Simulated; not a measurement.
# CHAlGa⁺, triplet in cc-pVDZ: errors against UCCSDT(Q)

Geometry: that of the CHAlGa, doublet, kept fixed.

```xyz
4

Al    0.0000    0.1505    1.9121
C     0.0000   -1.0634    0.5516
Ga    0.0000    0.1126   -0.8831
H     0.0000    0.8574    3.3279
```

Basis cc-pVDZ. Only valence electrons are correlated (noble-gas cores and the filled d shells of p-block atoms frozen), which leaves 10 electrons in 44 orbitals. Prefix R: restricted or restricted open-shell reference; prefix U: unrestricted. Active spaces: frontier = (10e, 10o) about the gap. No spin–orbit coupling is included, and no scalar relativity.

Full CI isn't at hand for all of this; UCCSDT(Q) serves as the reference, and is uncertain by the last step of the cluster series or more. The frozen core follows each run's orbitals, which can shift R against U totals by a few meV for light atoms and by up to 0.1 eV past Ca.

Unrestricted rows (U) aren't spin-pure: their determinants' ⟨S²⟩ exceeds S(S+1) by up to 0.25, so they mix in states of higher spin.

* UHF ⟨S²⟩: 2.251
* T1 diagnostic (RCCSD): 0.0349
* largest doubles amplitude (RCCSD): 0.083
* T1 diagnostic (UCCSD): 0.0582

| level | E − E(UHF) (eV) |
| --- | --- |
| UMP2 | -4.6607 |
| UCCSD | -5.7435 |
| UCCSD(T) | -6.0070 |

Estimate how far UCCSDT(Q) in cc-pVDZ lies from UCCSD(T). The table doesn't fix it; the size of (T) and the diagnostics are the guide.

UCCSDT(Q) in cc-pVDZ lies 3.02 mEh below UCCSD(T), which is 31 % of the (T) step (-9.68 mEh). T1 is raised, the determinant isn't spin-pure, and the rest is a large part of (T). The miss exceeds 1 kcal/mol.

The other levels:

| level | E − E(UCCSDT(Q)) (mEh) | wall time |
| --- | --- | --- |
| UCCSDT | 1.03 | – |

Run but not shown, since their state, orbitals or frozen core can't be matched to the reference's or they repeat it: RHF, RMP2, RCCSD, RCCSD(T), BCCD(T), RCCSDT, RCCSDT(Q), CASSCF (frontier space), NEVPT2 (frontier space).
